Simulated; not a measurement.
A run for the program: R-CAM-B3LYP/def2-TZVPPD on CH3NO (SMILES NC=O) with ghost functions. Files ending in .json are basis or fitting sets from the Basis Set Exchange.

Input:
```yaml
crystal:
  periodic: [false, false, false]
  atoms:
    - {symbol: N, position_ang: [1.16941888, 0.64135302, 3.67246785]}
    - {symbol: C, position_ang: [0.04556373, -0.03907228, 3.99663759]}
    - {symbol: O, position_ang: [-0.70189998, -0.56438662, 3.20045922]}
    - {symbol: H, position_ang: [1.42816413, 0.73529032, 2.70266505]}
    - {symbol: H, position_ang: [1.74862168, 1.05608480, 4.38050412]}
    - {symbol: H, position_ang: [-0.13211738, -0.07220704, 5.08666275]}
basis:
  gaussian:
    orbitals: def2-TZVPPD.json
    ghost_atoms:
      - {symbol: Ge, position_ang: [-0.15182131, -0.51402076, -0.00192693]}
      - {symbol: H, position_ang: [-1.49489666, 0.14345315, 0.32297864]}
      - {symbol: H, position_ang: [0.05049723, -0.53408449, -1.53086324]}
      - {symbol: H, position_ang: [-0.07597583, -1.94448337, 0.53690278]}
      - {symbol: H, position_ang: [0.99626272, 0.32648531, 0.59237580]}
hamiltonian:
  xc: {name: CAM-B3LYP}
scf: {lower_state_search: off}
```

The head of its log:

```
Functional definition: CAM-B3LYP
[...]
these checks for a lower state are left out or cut short: stability, starts, cluster_reference, orbital_swaps, neighbouring_geometries, increment
integrals: 0.30 GiB planned
1290 factors; their error is unknown
integrals: 0.33 GiB planned
411 factors; integrals over basis functions are off by at most 3.9e-5 eV
mean field: 1.49 GiB planned
mean field evaluation 1: about -4617.6191 eV, gradient 5.8e1 eV
mean field evaluation 2: about -4613.6405 eV, gradient 7.6e1 eV
```

Predict the final total energy.

-169.9033 hartree.
